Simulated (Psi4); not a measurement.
# CHFO (SMILES O=CF) at DLPNO-MP2/6-31G(d) (density fitting, density fitting for correlation, spherical functions, pno convergence normal, sweep point 2)

What is the energy change on altering one bond length of CHFO at DLPNO-MP2/6-31G* (density fitting, density fitting for correlation, spherical functions, pno convergence normal, sweep point 2)? 

The calculation is run with Psi4 1.11.

### Step 1. Starting point

The species is CHFO (4 atoms), meant as a singlet with charge 0. SMILES: `O=CF`. The shape is that of a GFN2-xTB optimisation.

Bond lengths: O1–C2 1.171 Å, C2–F3 1.341 Å, C2–H4 1.098 Å. Angles: O1–C2–F3 122.3°, O1–C2–H4 129.0°, F3–C2–H4 108.7°.

### Step 2. A single-point energy at DLPNO-MP2/6-31G(d) (density fitting, density fitting for correlation, spherical functions, pno convergence normal, sweep point 2)

The input, input.inp:

```
memory 1600 MB

molecule {
  O     -1.68125154     0.37042411     1.56843489
  C     -0.09399498     0.13859251     0.04333142
  F      1.10429926    -2.06142664    -0.34270183
  H      0.67094726     1.55242891    -1.26906448
  units au
  symmetry c1
}

set basis 6-31G*
set puream true
set scf_type df
set num_frozen_docc 3
set pno_convergence normal

E = energy("dlpno-mp2")
```

Launch:

```
psi4 input.inp input.out -n 1
```

input.out:

```text
[...]
  Running in c1 symmetry.
[...]
  Nuclear repulsion =   67.642179686681800
[...]
  Multiplicity = 1
[...]
  Nalpha       = 12
  Nbeta        = 12
[...]
    Number of basis functions: 44
[...]
   @DF-RHF iter   1:  -212.65185817912888   -5.94848e-01   1.09173e-02 ADIIS/DIIS
[...]
    Orbital Energies [Eh]
    ---------------------
    Doubly Occupied:
       1A    -26.336275     2A    -20.606070     3A    -11.437241
       4A     -1.661870     5A     -1.449833     6A     -0.905871
       7A     -0.787582     8A     -0.722603     9A     -0.721627
      10A     -0.631790    11A     -0.553101    12A     -0.506743
[...]
  @DF-RHF Final Energy:  -212.74458154166223
   => Energetics <=
    Nuclear Repulsion Energy =             67.6421796866817999
    One-Electron Energy =                -428.1323068993459628
    Two-Electron Energy =                 147.7455456710019348
    Total Energy =                       -212.7445815416622281
[...]
 Multipole Moments:
 ------------------------------------------------------------------------------------
     Multipole            Electronic (a.u.)      Nuclear  (a.u.)        Total (a.u.)
 ------------------------------------------------------------------------------------
 L = 1.  Multiply by 2.5417464519 to convert [e a0] to [Debye]
 Dipole X            :          0.7055093           -0.2227700            0.4827393
 Dipole Y            :         -1.3166374            1.7997926            0.4831552
 Dipole Z            :         -0.2188671           -0.4542896           -0.6731567
 Magnitude           :                                                    0.9589662
[...]
  @LMP2 iter   6:  -0.466652933537 -9.276e-09  3.976e-07
[...]
```

It took 2 s on 1 thread of Intel Xeon Platinum 8488C (Sapphire Rapids), shared host; peak memory 0.2 GiB.

### Step 3. The distorted shape, same level

The input, chfo.inp:

```
memory 1600 mb

molecule geom {
  O     -2.95107002     0.55589129     2.78853089
  C     -0.09399498     0.13859251     0.04333142
  F      1.10429926    -2.06142664    -0.34270183
  H      0.67094726     1.55242891    -1.26906448
  units au
  symmetry c1
}

set {
  basis 6-31G*
  reference rhf
  puream true
  scf_type df
  num_frozen_docc 3
  pno_convergence normal
}

result = energy('dlpno-mp2')
```

Launch:

```
psi4 -i chfo.inp -o chfo.out -n 1
```

chfo.out:

```text
[...]
  Running in c1 symmetry.
[...]
  Nuclear repulsion =   52.600456395376135
[...]
  Multiplicity = 1
[...]
  Nalpha       = 12
  Nbeta        = 12
[...]
    Number of basis functions: 44
[...]
   @DF-RHF iter   1:  -211.80643108518171   -8.28352e-01   2.05375e-02 ADIIS/DIIS
[...]
    Orbital Energies [Eh]
    ---------------------
    Doubly Occupied:
       1A    -26.390886     2A    -20.610478     3A    -11.446309
       4A     -1.695116     5A     -1.173265     6A     -0.959880
       7A     -0.786540     8A     -0.733220     9A     -0.713994
      10A     -0.480385    11A     -0.479458    12A     -0.459916
[...]
  @DF-RHF Final Energy:  -212.45115308780507
   => Energetics <=
    Nuclear Repulsion Energy =             52.6004563953761348
    One-Electron Energy =                -398.2443211903124052
    Two-Electron Energy =                 133.1927117071312239
    Total Energy =                       -212.4511530878050678
[...]
 Multipole Moments:
 ------------------------------------------------------------------------------------
     Multipole            Electronic (a.u.)      Nuclear  (a.u.)        Total (a.u.)
 ------------------------------------------------------------------------------------
 L = 1.  Multiply by 2.5417464519 to convert [e a0] to [Debye]
 Dipole X            :          1.1237772           -0.2262406            0.8975366
 Dipole Y            :         -1.4772257            1.8002995            0.3230738
 Dipole Z            :         -0.5832979           -0.4509549           -1.0342528
 Magnitude           :                                                    1.4069924
[...]
  @LMP2 iter   6:  -0.418940653890 -5.245e-09  3.576e-07
[...]
```

Run time: 1.9 s. Hardware: 1 thread of Intel Xeon Platinum 8488C (Sapphire Rapids), shared host; peak memory 0.2 GiB.

### Step 4. Results

Level: DLPNO-MP2/6-31G* (density fitting, density fitting for correlation, spherical functions, pno convergence normal, sweep point 2), 3 core orbitals frozen.

| quantity | value |
| --- | --- |
| first shape: total energy | -213.21124 Eh |
| first shape: HOMO energy (Hartree–Fock orbitals) | -13.79 eV |
| first shape: LUMO energy (Hartree–Fock orbitals) | 4.21 eV |
| first shape: HOMO–LUMO gap (Hartree–Fock orbitals) | 18.00 eV |
| first shape: correlation energy (3 core orbitals frozen) | -466.7 mEh |
| distorted shape: total energy | -212.87010 Eh |
| distorted shape: HOMO energy (Hartree–Fock orbitals) | -12.51 eV |
| distorted shape: LUMO energy (Hartree–Fock orbitals) | 1.14 eV |
| distorted shape: HOMO–LUMO gap (Hartree–Fock orbitals) | 13.65 eV |
| distorted shape: correlation energy (3 core orbitals frozen) | -418.9 mEh |
| energy change with the O1–C2 bond stretched from 1.171 to 2.108 Å | 9.283 eV |

In words: With the O1–C2 bond stretched from 1.171 to 2.108 Å the energy rises by 9.28 eV (214 kcal/mol). The first shape isn't relaxed at this level, so the change isn't measured from a minimum. A restricted reference can't describe the breaking bond well at this length.
